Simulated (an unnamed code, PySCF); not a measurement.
This unnamed-code input computes a BLYP/def2-TZVPD energy:

Unnamed-code input:
```yaml
crystal:
  periodic: [false, false, false]
  atoms:
    - {symbol: S, position_ang: [-0.00000000, -0.00000000, -1.55270754]}
    - {symbol: C, position_ang: [0.00000000, 0.00000000, 0.00000000]}
    - {symbol: S, position_ang: [0.00000000, 0.00000000, 1.55270754]}
basis:
  gaussian:
    orbitals: def2-TZVPD
hamiltonian:
  xc: {name: BLYP}
output: {forces: true}
```

Task: Write an input for the same energy in PySCF and say what it gives.

Result: 
```python
from pyscf import gto, scf, dft

mol = gto.M(
    atom='''
    S    -0.00000000   -0.00000000   -1.55270754
    C     0.00000000    0.00000000    0.00000000
    S     0.00000000    0.00000000    1.55270754
    ''',
    basis='def2-tzvpd',
    charge=0,
    spin=0,
    verbose=4,
)

mf = dft.RKS(mol, xc='blyp').density_fit(auxbasis='def2-universal-jkfit')
mf.grids.level = 3
mf.conv_tol = 1e-9
mf.max_cycle = 100
mf.max_memory = 1500
mf.kernel()
if not mf.converged:
    mf = mf.newton()
    mf.kernel(mf.make_rdm1())
mf.analyze()
```
It gives -834.53511 Eh, and the unnamed code -834.53509 Eh, a difference of 0.02 mEh, from the treatment of integrals and grids.
